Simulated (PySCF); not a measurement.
Ligand series Mo(CO)5L. Gas-phase values, no solvent. One relaxed conformer stands for each flexible species; it need not be the lowest. Multiplicities are imposed; where one is given, others were not computed. Strings in code marks are SMILES.

All values below come from PBE-D3(BJ)/def2-TZVP // BP86-D3(BJ)/def2-SVP in PySCF. 

| species | LUMO (eV) | HOMO (eV) |
|---|---|---|
| L = CO ([Mo(CO)6]) | (withheld) | -6.51 |
| L = CS ([Mo(CO)5(CS)]) | -3.31 | -6.29 |
| L = C2H4 ([Mo(CO)5(C2H4)]) | -2.67 | -5.88 |
| L = CNCH3 ([Mo(CO)5(CNCH3)]) | -2.38 | -5.72 |
| free ligand H2O (`O`) | -0.13 | -6.96 |
| free ligand C2H4 | (withheld) | -6.70 |
| free ligand S(CH3)2 (`S(C)C`) | -0.10 | (withheld) |
| free ligand N(CH3)3 (`CN(C)C`) | – | -4.79 |

**Question.** Some entries are withheld; supply them.

**Answer.** 
- L = CO ([Mo(CO)6]), LUMO (eV): -2.94
- free ligand C2H4, LUMO (eV): -1.04
- free ligand S(CH3)2 (`S(C)C`), HOMO (eV): -5.05
